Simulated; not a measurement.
# Nudged elastic band run: HO$_{2}$Si

The input (input.yaml):

```yaml
crystal:
  periodic: [false, false, false]
  atoms:
    - { symbol: O, position_ang: [1.452351, 0.541278, -0.264887] }
    - { symbol: Si, position_ang: [-0.005332, -0.037001, 0.01697] }
    - { symbol: O, position_ang: [-1.248098, 0.875806, -0.384284] }
    - { symbol: H, position_ang: [-0.198912, -1.380083, 0.632201] }
magnetization:
  spin_polarized: true
  initial_magnetization: 1
basis:
  gaussian: { orbitals: "6-31G*" }
hamiltonian:
  xc: blyp
  dispersion: d4
neb:
  order_check: false
  images: 7
  f_tol: 0.03
  max_iterations: 60
  final_atoms:
    - { symbol: O, position_ang: [0.89585011, -0.3151325, 0.13275549] }
    - { symbol: Si, position_ang: [-0.72998659, 0.08142976, -0.02814883] }
    - { symbol: O, position_ang: [-1.21789573, 1.43161167, -0.63827314] }
    - { symbol: H, position_ang: [1.05204121, -1.19790893, 0.53366648] }
  initial_path:
    images:
      - { positions_ang: [[1.452351, 0.541278, -0.264887], [-0.005332, -0.037001, 0.01697], [-1.248098, 0.875806, -0.384284], [-0.198912, -1.380083, 0.632201]] }
      - { positions_ang: [[1.41013612, 0.38076598, -0.19108691], [-0.05850328, -0.00185008, 0.00147297], [-1.29917426, 0.88486324, -0.38775133], [-0.05244959, -1.26377914, 0.57736527]] }
      - { positions_ang: [[1.36792125, 0.22025396, -0.11728681], [-0.11167456, 0.03330084, -0.01402407], [-1.35025052, 0.89392048, -0.39121867], [0.09401282, -1.14747528, 0.52252954]] }
      - { positions_ang: [[1.32570637, 0.05974195, -0.04348672], [-0.16484584, 0.06845175, -0.0295211], [-1.40132677, 0.90297772, -0.394686], [0.24047524, -1.03117142, 0.46769381]] }
      - { positions_ang: [[1.2834915, -0.10077007, 0.03031338], [-0.21801711, 0.10360267, -0.04501813], [-1.45240303, 0.91203496, -0.39815333], [0.38693765, -0.91486756, 0.41285808]] }
      - { positions_ang: [[1.18658115, -0.15436068, 0.05592391], [-0.34600948, 0.09805944, -0.04080081], [-1.39377621, 1.04192914, -0.45818328], [0.55321354, -0.98562791, 0.44306018]] }
      - { positions_ang: [[1.0896708, -0.20795129, 0.08153444], [-0.47400185, 0.09251622, -0.03658348], [-1.33514938, 1.17182332, -0.51821324], [0.71948943, -1.05638825, 0.47326228]] }
      - { positions_ang: [[0.99276046, -0.26154189, 0.10714496], [-0.60199422, 0.08697299, -0.03236615], [-1.27652256, 1.3017175, -0.57824319], [0.88576532, -1.12714859, 0.50346438]] }
      - { positions_ang: [[0.89585011, -0.3151325, 0.13275549], [-0.72998659, 0.08142976, -0.02814883], [-1.21789573, 1.43161167, -0.63827314], [1.05204121, -1.19790893, 0.53366648]] }
```

Launched with:

```bash
$ dft run input.yaml --threads 1 --pin off --max-ram 2048MiB --backend cpu --events-out ev --progress --plain --runs-dir out
```

Output, in part (warnings, iteration lines, the closing report on the highest movable image, with atoms numbered from 0):

```
NEB end point (image 0): max|allowed force component| = 7.636e-4 eV/Å (the criterion of neb.relax_end_points is 1.000e-2)
NEB end point (image 8): max|allowed force component| = 1.077e-2 eV/Å (the criterion of neb.relax_end_points is 1.000e-2)
NEB iter   1: max|band force component| = 7.792e0 eV/Å  barrier→ = 2.2967 eV  barrier← = 3.3146 eV  Δτ_max = 0.0969 Å  (798 SCF iters)
NEB iter   2: max|band force component| = 3.762e0 eV/Å  barrier→ = 1.2929 eV  barrier← = 2.3109 eV  Δτ_max = 0.0816 Å  (323 SCF iters)
NEB iter   3: max|band force component| = 1.386e0 eV/Å  barrier→ = 0.9076 eV  barrier← = 1.9256 eV  Δτ_max = 0.0524 Å  (257 SCF iters)
NEB iter   4: max|band force component| = 4.662e-1 eV/Å  barrier→ = 0.8299 eV  barrier← = 1.8479 eV  CI = image 4  Δτ_max = 0.0273 Å  (230 SCF iters)
NEB iter   5: max|band force component| = 2.564e-1 eV/Å  barrier→ = 0.8182 eV  barrier← = 1.8362 eV  CI = image 4  Δτ_max = 0.0175 Å  (229 SCF iters)
NEB iter   6: max|band force component| = 1.599e-1 eV/Å  barrier→ = 0.8174 eV  barrier← = 1.8354 eV  CI = image 4  Δτ_max = 0.0233 Å  (219 SCF iters)
NEB iter   7: max|band force component| = 1.777e-1 eV/Å  barrier→ = 0.8174 eV  barrier← = 1.8353 eV  CI = image 4  Δτ_max = 0.0117 Å  (191 SCF iters)
NEB iter   8: max|band force component| = 6.511e-2 eV/Å  barrier→ = 0.8173 eV  barrier← = 1.8353 eV  CI = image 4  Δτ_max = 0.0063 Å  (190 SCF iters)
NEB iter   9: max|band force component| = 7.534e-3 eV/Å  barrier→ = 0.8173 eV  barrier← = 1.8353 eV  CI = image 4  Δτ_max = 0.0000 Å  (650 SCF iters)
Total energy: -11985.09925006 eV, -440.4442736477 hartree
Atom 0 at     1.325354    -0.031856    -0.001755 Å, force     0.000978    -0.000551     0.000238 eV/Å
Atom 1 at    -0.281511     0.167903    -0.073164 Å, force    -0.000980    -0.000789     0.000376 eV/Å
Atom 2 at    -1.520904     1.009825    -0.442138 Å, force     0.000054     0.000106    -0.000051 eV/Å
Atom 3 at     0.477070    -1.145872     0.517057 Å, force    -0.000051     0.001234    -0.000563 eV/Å
Dipole moment:     0.141060    -0.331964     0.149757 e Å
```

The forces met the threshold. A vibrational analysis at the climbing image gives one clearly imaginary mode, 1209i cm⁻¹: a first-order saddle point.

Final band (atoms are numbered from 1 in the order of the input):

```
image  path coordinate (Å)  energy (kJ/mol)  Si2–H4 (Å)  O1–H4 (Å)
    0                 0.00              0.0        1.49       2.69
    1                 0.28             15.9        1.48       2.42
    2                 0.56             36.8        1.52       2.14
    3                 0.84             57.9        1.56       1.82
    4                 1.12             78.9        1.63       1.49
    5                 1.40             27.9        1.71       1.17
    6                 1.67            -47.6        1.89       1.01
    7                 1.95            -85.6        2.08       0.99
    8                 2.22            -98.2        2.26       0.98
```

The run took 3.1 min on 1 thread of Arm Neoverse N1 (shared host), peak memory 0.12 GiB.
